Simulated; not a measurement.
Input for the program: U-B3LYP/cc-pVTZ on CH2O (SMILES C=O), a point of a bond scan (R = 2.215 Å).

Input:
```yaml
crystal:
  periodic: [false, false, false]
  atoms:
    - {symbol: C, position_ang: [-0.51670579, 0.09829943, 0.00047919]}
    - {symbol: O, position_ang: [0.66103162, -0.12575634, -0.00061304]}
    - {symbol: H, position_ang: [-2.02220315, -1.52648105, 0.00097383]}
    - {symbol: H, position_ang: [-0.91856377, 1.13034498, 0.00130264]}
basis:
  gaussian:
    orbitals: cc-pVTZ
hamiltonian:
  xc: {name: B3LYP}
magnetization: {spin_polarized: true, initial_magnetization: 0}
```

It printed:

```
WARN dft: RAYON_NUM_THREADS=1 ignored (pool sized by the plan → 1); use --threads N
Functional definition: B3LYP
integrals: 0.01 GiB planned
451 factors; their error is unknown
mean field: 0.21 GiB planned
mean field evaluation 1: about -3110.0170 eV, gradient 3.0e1 eV
mean field evaluation 2: about -3084.8552 eV, gradient 7.9e1 eV
mean field evaluation 4: about -3112.6583 eV, gradient 9.9e0 eV
mean field evaluation 8: about -3113.5408 eV, gradient 1.6e-1 eV
mean field evaluation 16: about -3113.6050 eV, gradient 6.3e-1 eV
mean field evaluation 32: about -3113.6430 eV, gradient 2.1e-1 eV
mean field -3113.64368246 eV, -114.4242948267 hartree, gradient 2.0e-5 eV, S^2 0.394213; 4 other end points of the search recorded, 0 dependent functions left out
reference -3113.64385821 eV, -114.4243012855 hartree; 8, 8 occupied and 80, 80 virtual orbitals, 451 factors
Total energy: -3113.64385821 eV, -114.4243012855 hartree
```

The calculation finished and met its thresholds. Its determinant has ⟨S²⟩ = 0.39, a mixture of spin states.

Cost: roughly 2.6 core-seconds.
